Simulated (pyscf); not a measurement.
**Concerted two-bond exchange: HF (SMILES F) + H₂C=SiH₂ (SMILES C=[SiH2]) -> H₃C–F (SMILES CF) + SiH₂ (SMILES [SiH2]) [singlet]**

Gas phase, singlet surface, charge 0. Bonds broken: F1–H5, C2–Si4. Bonds formed: F1–C2, C2–H5. Optimised with ωB97X-D3(BJ)/def2-SVP in PySCF. Correlated levels are frozen-core, on RHF or UHF. ΔMP2 is the change of the MP2 total energy from the triple- to the quadruple-zeta basis.

Transition state (Å):

```xyz
8

F      1.6585    -0.4331     0.4422
C      0.5152     0.5413    -0.5167
H      0.4328    -0.1729    -1.3376
Si    -1.1651     1.0844     0.1371
H      0.3310     0.1383     0.6283
H      1.1952     1.3813    -0.6683
H     -1.9786    -0.1184     0.4950
H     -0.9815     1.9125     1.3689
```

One imaginary mode, 876i cm⁻¹; descent along it reached the two sides named, in the forms told below.

```csv
bond,change,reactant side (Å),saddle,product side
F1–H5,breaks,0.942,1.457,1.999
C2–Si4,breaks,1.707,1.883,3.0
F1–C2,forms,3.0,1.782,1.365
C2–H5,forms,2.171,1.228,1.117
```

Electronic energies relative to the separated reactants (eV):

```json
[
 {"level": "ωB97X-D3(BJ)/def2-TZVP", "barrier": "2.34", "reaction energy": "+0.99", "reverse barrier": "1.35"},
 {"level": "PBE/def2-TZVP", "barrier": "1.64", "reaction energy": "+1.05", "reverse barrier": "0.59"},
 {"level": "r²SCAN/def2-TZVP", "barrier": "1.87", "reaction energy": "+1.16", "reverse barrier": "0.70"},
 {"level": "B3LYP-D3(BJ)/def2-TZVP", "barrier": "2.09", "reaction energy": "+0.97", "reverse barrier": "1.13"},
 {"level": "PBE0-D3(BJ)/def2-TZVP", "barrier": "2.04", "reaction energy": "+1.03", "reverse barrier": "1.00"},
 {"level": "M06-2X/def2-TZVP", "barrier": "2.42", "reaction energy": "+0.92", "reverse barrier": "1.50"},
 {"level": "ωB97M-D3(BJ)/def2-TZVP", "barrier": "2.32", "reaction energy": "+0.92", "reverse barrier": "1.40"},
 {"level": "HF/def2-TZVP", "barrier": "3.40", "reaction energy": "+0.57", "reverse barrier": "2.82"},
 {"level": "MP2/def2-QZVPP", "barrier": "2.42", "reaction energy": "+1.35", "reverse barrier": "1.07"},
 {"level": "CCSD/def2-TZVPP", "barrier": "2.70", "reaction energy": "+0.97", "reverse barrier": "1.73"},
 {"level": "CCSD(T)/def2-TZVPP", "barrier": "2.46", "reaction energy": "+1.08", "reverse barrier": "1.38"},
 {"level": "CCSD(T)/def2-TZVPP + ΔMP2(QZVPP)", "barrier": "2.43", "reaction energy": "+1.13", "reverse barrier": "1.30"}
]
```

With CCSD(T)/def2-TZVPP + ΔMP2(QZVPP) energies and thermal terms (ideal gas, 1 atm, RRHO with modes under 100 cm⁻¹ raised to 100, one conformer, R ln 2 for chiral ones without a mode under 150 cm⁻¹), in eV:

| T (K) | ΔH‡ | ΔG‡ | ΔH | ΔG |
|---|---|---|---|---|
| 298 | 2.40 | 2.81 | +1.17 | +1.13 |
| 600 | 2.38 | 3.23 | +1.12 | +1.11 |
| 900 | 2.38 | 3.66 | +1.08 | +1.12 |
| 1200 | 2.40 | 4.08 | +1.06 | +1.13 |

On the reactant side the descent ends in a complex, 0.29 eV under the separated species and 2.63 eV under the saddle at ωB97X-D3(BJ)/def2-TZVP. One saddle was located; it need not be the lowest between these sides. The CCSD(T) − MP2 part came from the unnamed code, without density fitting, on the same reference.
